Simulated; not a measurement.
`O=COCF` and `COCOC=O` differ in one atom or group.

PBE0-D4/def2-TZVP geometries, multiplicity 1. Each molecule was computed in one conformer, which needn't be the lowest.

```json
{"property": "HOMO–LUMO gap (ωB97M-V/def2-TZVPP) / eV", "`O=COCF`": "13.10"}
{"property": "HOMO–LUMO gap (B3LYP/def2-TZVPP) / eV", "`O=COCF`": "7.76"}
{"property": "size of the dipole moment (ωB97M-V/def2-TZVPP) / D", "`O=COCF`": "2.23"}
{"property": "LUMO energy (ωB97M-V/def2-TZVPP) / eV", "`O=COCF`": "1.88"}
{"property": "HOMO energy (ωB97M-V/def2-TZVPP) / eV", "`O=COCF`": "-11.22"}
{"property": "HOMO energy (PBE/def2-TZVPP) / eV", "`O=COCF`": "-7.08"}
```

Q: What does the change do to each property? (An estimate is asked.)

A: Computed: 
```json
{"property": "HOMO–LUMO gap (ωB97M-V/def2-TZVPP) / eV", "`COCOC=O`": "12.83", "shift": "-0.27"}
{"property": "HOMO–LUMO gap (B3LYP/def2-TZVPP) / eV", "`COCOC=O`": "7.56", "shift": "-0.20"}
{"property": "size of the dipole moment (ωB97M-V/def2-TZVPP) / D", "`COCOC=O`": "2.14", "shift": "-0.09"}
{"property": "LUMO energy (ωB97M-V/def2-TZVPP) / eV", "`COCOC=O`": "2.29", "shift": "0.41"}
{"property": "HOMO energy (ωB97M-V/def2-TZVPP) / eV", "`COCOC=O`": "-10.53", "shift": "0.69"}
{"property": "HOMO energy (PBE/def2-TZVPP) / eV", "`COCOC=O`": "-6.47", "shift": "0.61"}
```

With PBE0 the HOMO rises by 0.66 eV and the LUMO rises by 0.45 eV, so the gap narrows by about 0.21 eV. PBE moves the HOMO by 0.61 eV and ωB97M-V by 0.69 eV. Dipoles are sizes alone; their direction can turn.

B3LYP here is the variant with VWN-RPA as its local correlation; programs differ in this.

Positive LUMOs are unbound, so they and the gaps depend on the basis.

Wall times of runs on species here (8 to 12 atoms): PBE0-D4/def2-TZVPP single point (2 runs), 2.2 to 3.5 s each on 2 to 4 threads; B97M-V/def2-TZVPP single point, 7.5 s on 4 threads; PBE0-D4/def2-TZVP relaxation (2 runs), 37 to 47 s each on 2 to 4 threads, plus one NVIDIA H100 GPU for one of the runs; PBE0-D4/def2-TZVP vibrational analysis, 3.2 min on 4 threads. The processor was AMD EPYC 7R13 (where recorded). Some hosts and some GPUs were shared with other jobs. The program was a development build.
